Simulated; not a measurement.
Reaction (substitution at a C–F bond): `F[C@H]1O[C@@H]1Cl` + HCl → `Cl[C@H]1O[C@@H]1Cl` + H–F

Calculated with an electronic-structure code (gas phase, PBE0-D4/def2-TZVP geometries, no zero-point term in ΔE). CCSD(T)/CBS is the MP2 limit (def2-TZVPP, def2-QZVPP) plus CCSD(T) − MP2 in def2-TZVPP, frozen cores. This one scheme is used for every species. Functionals use def2-TZVPP. B3LYP here is the variant with VWN-RPA as its local correlation; programs differ in this.

`F[C@H]1O[C@@H]1Cl`:

Cartesian coordinates in Å:
```
F -1.705 0.600 -0.451
C -0.730 -0.097 0.156
O -0.037 -0.980 -0.660
C 0.653 0.155 -0.192
Cl 1.941 -0.112 0.955
H -1.038 -0.459 1.133
H 0.916 0.893 -0.941
```

HCl:

Cartesian coordinates in Å:
```
Cl -0.195 0.483 0.371
H 0.195 -0.483 -0.371
```

`Cl[C@H]1O[C@@H]1Cl`:

Z-matrix (Å, degrees):
```
C
O 1 1.400
C 1 1.451 2 58.8
Cl 1 1.744 2 117.1 3 111.3
H 1 1.084 2 116.4 3 -111.9
Cl 3 1.744 1 120.9 2 -105.0
H 3 1.084 1 121.1 2 104.0
```

H–F:

```xyz
2

F     0.158   -0.422   -0.093
H    -0.158    0.422    0.093
```

CCSD(T)/CBS gives -6.9 kJ/mol.

Task: Another level gave +0.9 kJ/mol. Which?
A. MP2/def2-TZVPP
B. HF/def2-TZVPP
C. B3LYP/def2-TZVPP
D. BLYP-D4/def2-TZVPP

Result: D. BLYP-D4 0.9, B3LYP 8.4, MP2/def2-TZVPP -11.2, HF/def2-TZVPP 19.3 kJ/mol.

Largest T1 diagnostic among the species: 0.012.

At CCSD(T), def2-SVP lies +26.4 kJ/mol from the extrapolated value and def2-TZVPP +6.6 kJ/mol. Leaving LDA and LC-ωPBE aside and taking each functional with its dispersion term where it has one, the values, not all of them listed here, spread over 14.6 kJ/mol, from revPBE-D4 to B97M-V.

CCSD(T)/CBS has its own doubt, a few kJ/mol and more with outer-core shells, so smaller differences from it don't rank the levels.

Wall times of runs on species here (2 to 7 atoms): CCSD(T)/def2-QZVPP single point (2 runs), 0.75 to 0.95 s each; revPBE-D4/def2-TZVPP single point (4 runs), 0.15 to 2.8 s each; PBE0-D4/def2-TZVPP single point (4 runs), 0.15 to 4.7 s each; B97M-V/def2-TZVPP single point (4 runs), 0.45 to 14 s each; MP2/def2-QZVPP single point (2 runs), 15 to 25 s each; PBE0-D4/def2-TZVP vibrational analysis (4 runs), 1.2 to 95 s each. They ran on 2 threads of Arm Neoverse V1 or Intel Xeon Platinum 8375C (where recorded). Some hosts were shared, and the program was a development build.
